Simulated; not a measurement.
Computed with an electronic-structure code on PBE0-D4/def2-TZVP structures; ΔE is electronic, products minus reactants. CCSD(T)/CBS adds triple-zeta CCSD(T) − MP2 to the extrapolated MP2 energy (def2 sets, frozen cores). This one scheme is used for every species. DFT in def2-TZVPP. Each species was taken in one conformer, which may not be the lowest.

Consider the formal hydrolysis of a C–C bond: `C=COCC` + H₂O → `C=COCO` + CH₄.

```json
{"level": "PBE-D4", "ΔE (kJ/mol)": "19.4", "difference from CCSD(T)/CBS": "-9.8"}
{"level": "r2SCAN-D4", "ΔE (kJ/mol)": "17.7", "difference from CCSD(T)/CBS": "-11.5"}
{"level": "ωB97X-V", "ΔE (kJ/mol)": "19.0", "difference from CCSD(T)/CBS": "-10.2"}
{"level": "ωB97M-V", "ΔE (kJ/mol)": "20.9", "difference from CCSD(T)/CBS": "-8.3"}
{"level": "B2PLYP", "ΔE (kJ/mol)": "19.8", "difference from CCSD(T)/CBS": "-9.4"}
{"level": "PBE", "ΔE (kJ/mol)": "17.4", "difference from CCSD(T)/CBS": "-11.8"}
{"level": "r2SCAN", "ΔE (kJ/mol)": "17.0", "difference from CCSD(T)/CBS": "-12.2"}
{"level": "HF/def2-TZVPP", "ΔE (kJ/mol)": "13.5", "difference from CCSD(T)/CBS": "-15.7"}
{"level": "SCS-MP2/def2-TZVPP", "ΔE (kJ/mol)": "24.8", "difference from CCSD(T)/CBS": "-4.4"}
{"level": "CCSD/def2-TZVPP", "ΔE (kJ/mol)": "23.8", "difference from CCSD(T)/CBS": "-5.4"}
{"level": "CCSD(T)/def2-TZVPP", "ΔE (kJ/mol)": "23.9", "difference from CCSD(T)/CBS": "-5.3"}
{"level": "HF/def2-QZVPP", "ΔE (kJ/mol)": "14.5", "difference from CCSD(T)/CBS": "-14.7"}
{"level": "MP2/def2-QZVPP", "ΔE (kJ/mol)": "32.1", "difference from CCSD(T)/CBS": "2.9"}
{"level": "SCS-MP2/def2-QZVPP", "ΔE (kJ/mol)": "28.2", "difference from CCSD(T)/CBS": "-1.0"}
{"level": "MP2/CBS(def2)", "ΔE (kJ/mol)": "33.9", "difference from CCSD(T)/CBS": "4.7"}
{"level": "CCSD/CBS(def2)", "ΔE (kJ/mol)": "29.1", "difference from CCSD(T)/CBS": "-0.1"}
{"level": "CCSD(T)/CBS", "ΔE (kJ/mol)": "29.2", "difference from CCSD(T)/CBS": "0"}
```

Largest T1 diagnostic among the species: 0.012.

The D4 term adds +3.2 kJ/mol with B3LYP and +1.8 kJ/mol with PBE0; it sums over pairs of atoms, weighted by their polarisabilities, and B3LYP, whose exchange is more repulsive, gets the larger term. In def2-TZVPP, CCSD(T) changes the Hartree–Fock value by +10.5 kJ/mol (the triples alone add +0.1 kJ/mol) and MP2 changes it by +15.2 kJ/mol.

B3LYP here is the variant with VWN-RPA as its local correlation; programs differ in this.

CCSD(T)/CBS has its own doubt, a few kJ/mol and more with outer-core shells, so smaller differences from it don't rank the levels.

Wall-clock times of runs on species here (3 to 13 atoms): B97M-V/def2-TZVPP single point (3 runs), 0.55 to 9.5 s each; PBE0-D4/def2-TZVPP single point (4 runs), 0.2 to 3.3 s each; r2SCAN-D4/def2-TZVPP single point (4 runs), 0.45 to 6.5 s each; wB97X-V/def2-TZVPP single point (4 runs), 0.5 to 9.5 s each; PBE0-D4/def2-TZVP relaxation (4 runs), 0.8 to 36 s each; CCSD(T)/def2-TZVPP single point (4 runs), 0.3 s to 3.4 min each. They ran on 2 to 4 threads of Arm Neoverse N1 or Arm Neoverse V1 (where recorded). Some hosts were shared, so the times are rough. The program was a development build.
